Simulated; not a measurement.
## Reading a saddle point

A first-order saddle point of SiNH$_{7}$, singlet, PBE0-D4/def2-TZVP, with one imaginary mode of 1352i cm⁻¹:

| atom | x (Å) | y (Å) | z (Å) |
| --- | --- | --- | --- |
| Si1 | -0.0146 | -0.0435 | 0.8220 |
| H2 | 1.6359 | 0.0550 | -0.0566 |
| H3 | 0.4822 | -1.3389 | 1.3447 |
| H4 | -1.4863 | -0.1095 | 1.1852 |
| H5 | 0.4006 | 1.2193 | 1.4786 |
| H6 | 0.8617 | 0.0762 | -0.9345 |
| N7 | -0.3270 | 0.0435 | -1.0303 |
| H8 | -0.8023 | 0.8770 | -1.3612 |
| H9 | -0.7502 | -0.7791 | -1.4479 |

Basis: def2-TZVPP and def2-QZVPP; cores frozen in the correlated methods. Extrapolation: Hartree–Fock as exp(−7.88 √X), correlation as X^−2.97.

Question: Which contacts change along the imaginary mode, and what lies on either side? (A judgement: the text doesn't fix the answer.)

Answer: Computed: The step is SiH₄ + NH₃ → SiNH₅ ([NH2][SiH3]) + H₂, with the molecules in contact on both sides. Shortening one way: Si1–N7, H2–H6; lengthening the same way: Si1–H2, H6–N7.
```json
{"pair": "Si1–N7", "one side (Å)": "3.02", "saddle (Å)": "1.88", "other side (Å)": "1.72"}
{"pair": "H2–H6", "one side (Å)": "3.15", "saddle (Å)": "1.17", "other side (Å)": "0.75"}
{"pair": "Si1–H2", "one side (Å)": "1.48", "saddle (Å)": "1.87", "other side (Å)": "4.23"}
{"pair": "H6–N7", "one side (Å)": "1.01", "saddle (Å)": "1.19", "other side (Å)": "2.72"}
```

Question: Which side is lower, and how far does the saddle lie above each? (To be estimated.)

Answer: By the calculation: The side with Si1–N7, H2–H6 short is lower by 14.4 kJ/mol; the saddle lies 211.2 kJ/mol above it and 196.8 kJ/mol above the other (CCSD(T) at an estimated basis limit (MP2 extrapolated from triple and quadruple zeta, plus CCSD(T) − MP2 in triple zeta); electronic energies).

The T1 diagnostic stays at or below 0.012.

Labels in which every atom is bracketed show which atoms are joined, not bond orders.

For scale, one of the runs: CCSD(T)/def2-TZVPP, 171 basis functions, launched by `dft run in.yaml --threads 2 --pin off --events-out ev --progress --plain --max-ram 4352MiB`. Hardware: 2 CPU threads of an Intel Xeon 6975P-C, shared host. Wall time 7.5 s; peak host memory 1.6 GiB.
